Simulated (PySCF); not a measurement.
**Unknown compound**

The spectra below were simulated for a compound C3H3NO.

1H NMR (300 MHz, computed): δ 2.57 (s, 3H).

13C{1H} NMR (computed): δ 181.9 (C), 117.4 (C), 37.5 (CH3).

- coordinates at the GFN2-xTB level
- J couplings at B3LYP/pcJ-1
- GIAO PBE0/pcSseg-1 shieldings
- program: PySCF 2.14.0 with density-fitted response routines
- rapidly exchanging positions averaged, non-relativistic, isolated molecule, one computed conformer

References, each an isolated molecule treated in the same way: TMS for 1H and 13C.

Question: Which candidate is it?
A. C#CC(N)=O
B. CC(=O)C#N
C. c1cnoc1

Answer: B. 

Rings plus π bonds: 3 (no ring in the answer). 3 carbon signals for 3 carbons: no two carbons are equivalent. Carbon types of the structure: 2 × C, 1 × CH3, which accounts for all hydrogens. δC 181.9: acyl cyanide carbonyl carbon. δC 117.4: nitrile carbon; typical of a nitrile. δC 37.5: methyl carbon α to a carbonyl; α to the electron-withdrawing carbonyl group. δH 2.57: hydrogen on a methyl carbon α to a carbonyl; α to C=O.

The others: C#CC(N)=O has carbons computed at 153.4, 81.0, 80.2, with a different DEPT pattern; c1cnoc1 would give 3 signals for carbon-bound and other non-exchanging H, not 1.

Shifts are as computed. Against solution values, carbons near 30 ppm lie about +3 ppm off and those near 130 ppm about +5 ppm. Of 1211 compounds with measured shifts, 218 miss one by over three times the rms of a fit or turn the order of signals round; such compounds aren't used in these exercises.

Wall time of the runs with 8 atoms in the input: PBE0/pcSseg-1 NMR shielding (3 runs), 4.6 to 5.4 s each; B3LYP/pcJ-1 indirect spin-spin coupling, 16 s. They ran on one thread (processor not recorded). The times give a sense of scale, and aren't a controlled comparison.
